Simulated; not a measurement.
in.yaml

```yaml
crystal:
  periodic: [false, false, false]
  atoms:
    - {symbol: Co, position_ang: [0.000000, 0.017017, 0.366958]}
    - {symbol: N, position_ang: [0.000000, -0.131364, -1.414986]}
    - {symbol: H, position_ang: [0.000000, 0.830517, -1.792482]}
basis:
  gaussian: {orbitals: def2-SVP}
magnetization: {spin_polarized: false, initial_magnetization: 3}
correlation: {method: sc_nevpt2, electrons: outside_noble_gas, active_space: {window: {electrons: 7, orbitals: 5}, states: [{multiplicity: 4, weights: [1, 1]}], root: 0}}
accuracy: high
```

```sh
$ dft run in.yaml --threads 1 --pin off --events-out ev --progress --plain --max-ram 2393MiB
```

(1) Roughly how long does this take on 1 thread of Arm Neoverse V1, shared host, and how much host memory?

```
1028 factors; integrals over basis functions are off by at most 4.3e-9 eV
mean field evaluation 1: about -39062.7218 eV, gradient 6.6e1 eV
mean field evaluation 2: about -39062.8464 eV, gradient 6.7e1 eV
mean field evaluation 4: about -39069.2757 eV, gradient 4.1e1 eV
mean field evaluation 8: about -39075.4509 eV, gradient 5.5e0 eV
mean field evaluation 16: about -39073.3799 eV, gradient 1.9e1 eV
mean field evaluation 32: about -39072.7523 eV, gradient 2.7e1 eV
mean field evaluation 64: about -39075.7813 eV, gradient 9.5e-3 eV
mean field evaluation 96: about -39075.8356 eV, gradient 1.4e0 eV
mean field evaluation 128: about -39076.5417 eV, gradient 1.3e-2 eV
mean field evaluation 160: about -39076.5194 eV, gradient 2.6e-1 eV
mean field evaluation 192: about -39076.5404 eV, gradient 8.0e-2 eV
mean field evaluation 224: about -39076.4687 eV, gradient 4.9e0 eV
mean field evaluation 256: about -39076.5415 eV, gradient 6.2e-1 eV
mean field evaluation 288: about -39076.3519 eV, gradient 4.9e-1 eV
mean field evaluation 320: about -39076.5058 eV, gradient 1.3e-1 eV
mean field evaluation 352: about -39076.5419 eV, gradient 2.1e-1 eV
mean field evaluation 384: about -39071.7604 eV, gradient 2.9e1 eV
mean field evaluation 416: about -39072.5910 eV, gradient 2.9e0 eV
mean field evaluation 448: about -39076.0386 eV, gradient 1.1e-2 eV
mean field evaluation 480: about -39075.8705 eV, gradient 2.3e0 eV
mean field -39076.54195371 eV, -1436.0364297676 hartree, gradient 4.6e-8 eV, S^2 3.750000; 24 other end points of the search recorded, 0 dependent functions left out
reference -39076.54195371 eV, -1436.0364297676 hartree; 19, 16 occupied and 31, 34 virtual orbitals, 1028 factors
state -39076.62723366 eV, -1436.0395637479 hartree
state -39076.62174840 eV, -1436.0393621681 hartree
state -39076.62723366 eV, -1436.0395637479 hartree; corrected -39085.97362234 eV, -1436.3830371965 hartree
state -39076.62174840 eV, -1436.0393621681 hartree; corrected -39085.96342967 eV, -1436.3826626227 hartree
state -39076.58826150 eV, -1436.0381315472 hartree
state -39076.57846099 eV, -1436.0377713850 hartree
state -39076.58826150 eV, -1436.0381315472 hartree; corrected -39086.45115985 eV, -1436.4005863764 hartree
state -39076.57846099 eV, -1436.0377713850 hartree; corrected -39086.42070816 eV, -1436.3994672973 hartree
state -39076.58826150 eV, -1436.0381315472 hartree; corrected -39086.45115985 eV, -1436.4005863764 hartree
state -39076.57846099 eV, -1436.0377713850 hartree; corrected -39086.42070816 eV, -1436.3994672973 hartree
state -39076.47387844 eV, -1436.0339280472 hartree
state -39076.21970064 eV, -1436.0245871854 hartree
state -39076.47387844 eV, -1436.0339280472 hartree; corrected -39086.19467103 eV, -1436.3911605860 hartree
state -39076.21970064 eV, -1436.0245871854 hartree; corrected -39085.85078538 eV, -1436.3785230216 hartree
state -39076.58826150 eV, -1436.0381315472 hartree; corrected -39086.45115985 eV, -1436.4005863764 hartree
state -39076.57846099 eV, -1436.0377713850 hartree; corrected -39086.42070816 eV, -1436.3994672973 hartree
state -39076.51954521 eV, -1436.0356062704 hartree
state -39076.46652015 eV, -1436.0336576351 hartree
state -39076.51954521 eV, -1436.0356062704 hartree; corrected -39086.47002233 eV, -1436.4012795596 hartree
state -39076.46652015 eV, -1436.0336576351 hartree; corrected -39086.33704549 eV, -1436.3963927508 hartree
state -39076.58826150 eV, -1436.0381315472 hartree; corrected -39086.45115985 eV, -1436.4005863764 hartree
state -39076.57846099 eV, -1436.0377713850 hartree; corrected -39086.42070816 eV, -1436.3994672973 hartree
state -39076.52044389 eV, -1436.0356392963 hartree
state -39076.47236008 eV, -1436.0338722487 hartree
state -39076.52044389 eV, -1436.0356392963 hartree; corrected -39086.47930473 eV, -1436.4016206815 hartree
state -39076.47236008 eV, -1436.0338722487 hartree; corrected -39086.35806991 eV, -1436.3971653841 hartree
state -39076.58826150 eV, -1436.0381315472 hartree; corrected -39086.45115985 eV, -1436.4005863764 hartree
state -39076.57846099 eV, -1436.0377713850 hartree; corrected -39086.42070816 eV, -1436.3994672973 hartree
1 active orbitals were swapped for others, from the solution at -39076.34557167 eV, -1436.0292128604 hartree to that at -39076.58310342 eV, -1436.0379419914 hartree; typed "places" are swapped only where nearly empty or full, and so, without "given_window_search", are "orbital_numbers", "shells" and a window whose orbitals a file names under [Active]
WARN: the results are in doubt because another end's mean lies 0.041 eV lower, and its corrected mean 0.467 eV higher
Total energy: -39086.45115985 eV, -1436.4005863764 hartree
In doubt: another end's mean lies 0.041 eV lower, and its corrected mean 0.467 eV higher
```

Natural occupations, averaged over the states: 1.8272 1.5349 1.4651 1.1728 1.0000.

## Answers

(1) 34 s wall and 0.16 GiB.
